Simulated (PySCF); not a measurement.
# Telling isomers of C5H8 apart by NMR

Computed data (PySCF 2.14.0 with density-fitted response routines): PBE0-D3(BJ)/def2-SVP geometry, GIAO PBE0/pcSseg-1 shieldings, J: B3LYP/pcJ-1 (spin–dipole term left out of most H,H and C,H couplings). No solvent, averaged over atoms made equivalent by symmetry, fast rotation or ring inversion, a single conformation, non-relativistic Hamiltonian.

Scale: TMS for ¹H (σref 31.27) and ¹³C (σref 184.41) (reference shieldings calculated alike). Multiplet labels drop J under 1 Hz and among equivalent protons, and merge close values. Unscaled 3J(H,H) run several per cent high. Shifts are as computed. Against solution values, carbons near 30 ppm lie about +2 ppm off and those near 130 ppm about +5 ppm. Of 1211 compounds with measured shifts, 218 miss one by over three times the rms of a fit or turn the order of signals round; such compounds aren't used in these exercises.

(1) Tabulate the signals of `C1C[C@H]2C[C@@H]12`, `C=C1C[C@@H]1C`, `C=C/C=C/C` and their relative energies.

(2) What is the quickest way to tell C=C1C[C@@H]1C from C=C/C=C/C?

(3) What is the quickest way to tell C1C[C@H]2C[C@@H]12 from C=C/C=C/C?

(4) What is the quickest way to tell C1C[C@H]2C[C@@H]12 from C=C1C[C@@H]1C?

Results:

(1) 
```tsv
SMILES	carbon types	δC	δH	E rel. (kcal/mol)
C1C[C@H]2C[C@@H]12	2×CH 3×CH2	24.9, 17.5, 14.5	2.03 (m, 2H), 1.40 (m, 2H), 1.31 (m, 2H), 0.62 (tdt, 1H), 0.38 (dt, 1H)	12.1
C=C1C[C@@H]1C	1×C 1×CH 2×CH2 1×CH3	147.1, 110.7, 19.6, 12.5, 12.0	5.80 (m, 1H), 5.72 (m, 1H), 1.26 (m, 1H), 1.22 (m, 1H), 1.11 (m, 3H), 0.64 (m, 1H)	16.5
C=C/C=C/C	3×CH 1×CH2 1×CH3	145.6, 140.2, 139.0, 122.2, 21.5	6.36 (dt, 1H), 6.17 (m, 1H), 5.78 (dqt, 1H), 5.30 (d of sext, 1H), 5.21 (d of sept, 1H), 1.88 (ddt, 3H)	0.0
```

Energies are electronic energies at PBE0/pcSseg-1 on these geometries, without zero-point or thermal terms, each for the one conformer computed, which needn't be the lowest.

(2) Both give the same number of carbon signals, but DEPT or the intensities differ. The first has a fully substituted alkene carbon (C) at 147.1 ppm, the second an alkene CH at 145.6 ppm. In the proton spectra the most deshielded non-exchanging signals are 5.80 (m, 1H) and 6.36 (dt, J = 18.1, 11.5 Hz, 1H).

(3) Count the carbon signals: 3 against 5. The first has an sp3 CH2 in a ring at 24.9 ppm, the second an alkene CH at 145.6 ppm. In the proton spectra the most deshielded non-exchanging signals are 2.03 (m, 2H) and 6.36 (dt, J = 18.1, 11.5 Hz, 1H).

(4) Count the carbon signals: 3 against 5. The first has an sp3 CH2 in a ring at 24.9 ppm, the second a fully substituted alkene carbon (C) at 147.1 ppm. In the proton spectra the most deshielded non-exchanging signals are 2.03 (m, 2H) and 5.80 (m, 1H).

Wall time of the runs with 13 atoms in the input: PBE0/pcSseg-1 NMR shielding (3 runs), 6.3 to 13 s each; B3LYP/pcJ-1 indirect spin-spin coupling (3 runs), 13 to 31 s each. They ran on one thread of Arm Neoverse V2 (where recorded). The times give a sense of scale, and aren't a controlled comparison. Some hosts were shared, so the times are rough.
